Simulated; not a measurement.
The lattice constants in a series of structures.

Cell A: ScAl3N4 (P3m1), 8 atoms in the cell; this is a structure built by hand that this text hasn't matched to a measured one, k-point mesh 12×12×4 on the run's own vectors.
```
CELL_PARAMETERS angstrom
      3.21759     0.00000     0.00000
     -1.60880     2.78652     0.00000
      0.00000     0.00000    10.33480
ATOMIC_POSITIONS crystal
  Al 0.00000 0.00000 0.01175
  Al 0.33333 0.66667 0.25017
  N  0.00000 0.00000 0.19707
  N  0.33333 0.66667 0.43569
  Al 0.00000 0.00000 0.48885
  Sc 0.33333 0.66667 0.74728
  N  0.00000 0.00000 0.67261
  N  0.33333 0.66667 0.95657
```

Cell B: ScAl3N4 (P-6m2), 8 atoms in the cell; this is a structure built by hand that this text hasn't matched to a measured one, k-point mesh 12×12×4 on the run's own vectors.
```xyz
8
Lattice="3.4562 0.0000 0.0000 -1.7281 2.9932 0.0000 0.0000 0.0000 8.4497" Properties=species:S:1:pos:R:3 pbc="T T T"
Al     1.7281     0.9977     6.4269
Al     0.0000     0.0000     0.0000
N      1.7281     0.9977     0.0000
N      0.0000     0.0000     2.0030
Al     1.7281     0.9977     2.0228
Sc     0.0000     0.0000     4.2249
N      1.7281     0.9977     4.2249
N      0.0000     0.0000     6.4467
```

Computed with an electronic-structure code (plane waves, PAW), the program's default PAW set. Each column's cells are at rest at that level. The structures are the rest points that the relaxations reached, not proven lowest. The meshes named are those of the closing points. Distinct lengths of the conventional cell; for sheets those of the run's cell.

Values (Å):

```csv
cell,PBE,r2SCAN (own geometry)
A,"3.218, 10.335","3.196, 10.269"
B,"3.456, 8.450","3.435, 8.383"
```

With PBE the first length of B exceeds that of A by 0.238 Å. With r2SCAN (own geometry) the first length of B exceeds that of A by 0.239 Å.

The program is a quantum-chemistry and plane-wave code.
